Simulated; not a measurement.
**How far each method lies from RCCSDT(Q) for C$_{5}$H$_{5}$N, singlet**

Geometry: MP2(full)/6-31G*, from the G2/97 set.

```xyz
11

N     0.0000    0.0000    1.3968
C     0.0000    0.0000   -1.4140
C     0.0000    1.1443    0.6925
C     0.0000   -1.1443    0.6925
C     0.0000   -1.1964   -0.7008
C     0.0000    1.1964   -0.7008
H     0.0000    0.0000   -2.5009
H     0.0000    2.0607    1.2796
H     0.0000   -2.0607    1.2796
H     0.0000   -2.1553   -1.2109
H     0.0000    2.1553   -1.2109
```

Basis 6-31G. Only valence electrons are correlated (noble-gas cores frozen), which leaves 30 electrons in 58 orbitals. R marks a restricted (for open shells ROHF) determinant, U an unrestricted one. Active spaces: frontier = (8e, 8o) about the gap.

Full CI isn't at hand for all of this; RCCSDT(Q) serves as the reference, and is uncertain by about the last step of the cluster series. The frozen core follows each run's orbitals, which can shift R against U totals by a few meV.

Unrestricted rows (U) aren't spin-pure: their determinants' ⟨S²⟩ exceeds S(S+1) by up to 0.56, so they mix in states of higher spin.

* UHF ⟨S²⟩: 0.556
* T1 diagnostic (RCCSD): 0.0110
* largest doubles amplitude (RCCSD): 0.109

```json
{"level": "RHF", "E − E(RCCSDT(Q)) (meV)": "16310", "share of correlation (%)": "0.00", "wall time": "–"}
{"level": "UHF", "E − E(RCCSDT(Q)) (meV)": "16171", "share of correlation (%)": "0.85", "wall time": "–"}
{"level": "RMP2", "E − E(RCCSDT(Q)) (meV)": "1652", "share of correlation (%)": "89.87", "wall time": "–"}
{"level": "UMP2", "E − E(RCCSDT(Q)) (meV)": "2676", "share of correlation (%)": "83.59", "wall time": "–"}
{"level": "CISD", "E − E(RCCSDT(Q)) (meV)": "3276", "share of correlation (%)": "79.91", "wall time": "21 s"}
{"level": "RCCSD", "E − E(RCCSDT(Q)) (meV)": "671", "share of correlation (%)": "95.89", "wall time": "–"}
{"level": "UCCSD", "E − E(RCCSDT(Q)) (meV)": "756", "share of correlation (%)": "95.36", "wall time": "–"}
{"level": "RCCSD(T)", "E − E(RCCSDT(Q)) (meV)": "58", "share of correlation (%)": "99.64", "wall time": "2.9 s"}
{"level": "UCCSD(T)", "E − E(RCCSDT(Q)) (meV)": "124", "share of correlation (%)": "99.24", "wall time": "15 s"}
{"level": "BCCD(T)", "E − E(RCCSDT(Q)) (meV)": "56", "share of correlation (%)": "99.65", "wall time": "3.4 s"}
{"level": "RCCSDT", "E − E(RCCSDT(Q)) (meV)": "49", "share of correlation (%)": "99.70", "wall time": "–"}
{"level": "UCCSDT", "E − E(RCCSDT(Q)) (meV)": "59", "share of correlation (%)": "99.64", "wall time": "–"}
{"level": "UCCSDT(Q)", "E − E(RCCSDT(Q)) (meV)": "0", "share of correlation (%)": "100.00", "wall time": "35 s (H100)"}
{"level": "CASSCF (frontier space)", "E − E(RCCSDT(Q)) (meV)": "13202", "share of correlation (%)": "19.05", "wall time": "–"}
{"level": "MRCISD (frontier space)", "E − E(RCCSDT(Q)) (meV)": "2249", "share of correlation (%)": "86.21", "wall time": "–"}
{"level": "MRCISD+Q (frontier space)", "E − E(RCCSDT(Q)) (meV)": "540", "share of correlation (%)": "96.69", "wall time": "8.5 s (H100)"}
```

The correlation energy at RCCSDT(Q), counted from RHF, is -16.310 eV. That run took 7.5 s on 5 threads of AMD EPYC 7R13 with a whole H100 80 GB, shared host.

Times hold each run's SCF and search for its determinant on a shared host, so for small cases they say little of a method's own cost; rows without a card ran on 1 thread of AMD EPYC 7R13.

Atomization energy (electronic, same basis, no zero-point term; atoms at the same level, unrestricted beside the R rows where the molecule is a closed shell, with restricted open-shell steps beyond CCSDT(Q)) at RCCSDT(Q): 4476.1 kJ/mol. Errors of other levels:

```csv
level,error (kJ/mol)
RHF,-992.5
UHF,-979.2
RMP2,44.5
UMP2,-54.4
CISD,-306.3
RCCSD,-57.9
UCCSD,-66.1
RCCSD(T),-3.6
UCCSD(T),-9.9
BCCD(T),-2.9
RCCSDT,-4.7
UCCSDT,-5.7
UCCSDT(Q),0.0
```

This basis is far from its limit, so the value isn't to be set against a measured one. Truncated CI isn't size-consistent, which counts against it in atomization.
